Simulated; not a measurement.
Two isomers of C3H6O3: A = `O=C(O)CCO`, B = `C1OCOCO1`.

Calculated with an electronic-structure code (gas phase, PBE0-D4/def2-TZVP geometries, no zero-point term in ΔE). CCSD(T)/CBS adds triple-zeta CCSD(T) − MP2 to the extrapolated MP2 energy (def2 sets, frozen cores). DFT in def2-TZVPP. B3LYP here is the variant with VWN-RPA as its local correlation; programs differ in this. One conformer a species, not always the lowest.

Problem. Which isomer does CCSD(T)/CBS put lower? Give the gap. (Estimate.)

Solution. Computed: A, by 35.5 kcal/mol.

Problem. Give E(B) − E(A) in kcal/mol with B3LYP, B2PLYP, r2SCAN-D4, PBE0-D4, ωB97M-V, B3LYP-D4, CCSD/def2-TZVPP. (An estimate is asked.)

Solution. The program gave: B3LYP 37.4, B2PLYP 37.2, r2SCAN-D4 36.2, PBE0-D4 34.7, ωB97M-V 35.2, B3LYP-D4 36.6, CCSD/def2-TZVPP 34.3. None reverses the order clearly.

Largest T1 diagnostic: 0.014.

From PBE to PBE0 (25 % exact exchange), in def2-TZVPP and without D4, E(B) − E(A) moves by −2.4 kcal/mol. The D4 term adds −0.8 kcal/mol with B3LYP and −0.3 kcal/mol with PBE0; it sums over pairs of atoms, weighted by their polarisabilities, and B3LYP, whose exchange is more repulsive, gets the larger term.

Wall-clock times of runs on species here: CCSD(T)/def2-TZVPP single point (2 runs), 6.5 s to 4.9 min each. They ran on 2 to 4 threads of AMD EPYC 7R13 or Arm Neoverse V2, plus one NVIDIA H100 GPU for one of the runs. Shared hosts and GPUs; development build.
